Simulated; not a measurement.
Energy of hypothetical simple cubic Os (space group No. 221, one atom per cell) less that of hcp Os, by level of theory

No measured value is used here.

| level (code) | value (meV/atom) |
|---|---|
| PBE | 1539 |
| PBEsol | 1638 |
| PBE-D3(BJ) | 1637 |
| r²SCAN | ? |

### Question
Fill in the missing entries.

### Answer

- r²SCAN, value (meV/atom): 1612

Density-functional levels without +SOC have no spin–orbit coupling. Each level is taken at its own relaxed cell. The program's density-functional and Hartree–Fock values are scalar-relativistic unless marked +SOC, with PAW data made under PBE.
